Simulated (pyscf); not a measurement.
# Four-centre exchange: H₃C–GaH–CH₃ + HO–SiH₃ → H₃C–Ga(CH₃)–O–SiH₃ + H₂

Gas phase, singlet surface, charge 0. Bonds broken: Ga2–H7, O11–H13. Bonds formed: Ga2–O11, H7–H13. Optimised with ωB97X-D3(BJ)/def2-SVP in PySCF.

Transition state (Å):

```xyz
16

C     -2.8042     1.6123    -0.5320
Ga    -1.4617     0.2499    -0.1289
C     -1.0885    -1.5085    -0.9114
H     -2.7815     1.8783    -1.6012
H     -3.8184     1.2510    -0.2980
H     -2.6154     2.5227     0.0561
H     -1.2179     0.1777     1.6789
H     -1.9776    -2.1580    -0.8758
H     -0.7966    -1.4029    -1.9692
H     -0.2703    -2.0172    -0.3789
O      0.2832     1.1152     0.3707
Si     1.8465     0.7201    -0.0602
H     -0.3691     0.6496     1.3332
H      1.9237     0.5997    -1.5457
H      2.7891     1.7770     0.4014
H      2.2477    -0.5834     0.5504
```

One imaginary mode, 1302i cm⁻¹; descent along it reached the two sides named, in the forms told below.

```
bond     change  reactant side (Å)  saddle  product side
-------  ------  -----------------  ------  ------------
Ga2–H7   breaks              1.588   1.826           2.7
O11–H13  breaks              0.965   1.253           2.8
Ga2–O11   forms              2.182   2.011         1.808
H7–H13    forms                2.7   1.031         0.762
```

Electronic energies relative to the separated reactants (kcal/mol):

```tsv
level	barrier	reaction energy	reverse barrier
ωB97X-D3(BJ)/def2-TZVP	4.0	-20.4	24.4
PBE/def2-TZVP	3.5	-17.1	20.6
r²SCAN/def2-TZVP	1.7	-19.9	21.6
B3LYP-D3(BJ)/def2-TZVP	4.6	-19.6	24.2
PBE0-D3(BJ)/def2-TZVP	3.3	-17.7	21.1
M06-2X/def2-TZVP	2.7	-23.0	25.7
ωB97M-D3(BJ)/def2-TZVP	6.6	-17.7	24.3
HF/def2-TZVP	20.7	-16.1	36.8
```

With ωB97M-D3(BJ)/def2-TZVP energies and thermal terms (ideal gas, 1 atm, RRHO with modes under 100 cm⁻¹ raised to 100, one conformer, with an extra R ln 2 in the reactants' entropy, which no chirality of theirs warrants and which puts ΔG‡ and ΔG too high by RT ln 2), in kcal/mol:

```csv
T (K),ΔH‡,ΔG‡,ΔH,ΔG
298,5.4,17.2,-19.5,-16.5
600,5.6,29.1,-18.4,-13.9
900,6.2,40.8,-17.6,-11.8
1200,6.9,52.2,-17.0,-10.0
```

On the reactant side the descent ends in an adduct with a Ga–O contact, 13.9 kcal/mol under the separated species and 17.9 kcal/mol under the saddle at ωB97X-D3(BJ)/def2-TZVP. What is counted as formed (Ga–O) is already present as a longer contact in the reactant adduct; forming that adduct is a step of its own. At the saddle there is also a short Ga–H contact that neither side keeps. This is the saddle that the search found; another between the same sides may lie lower. Elements up to Kr have no core potential and no relativistic terms here.
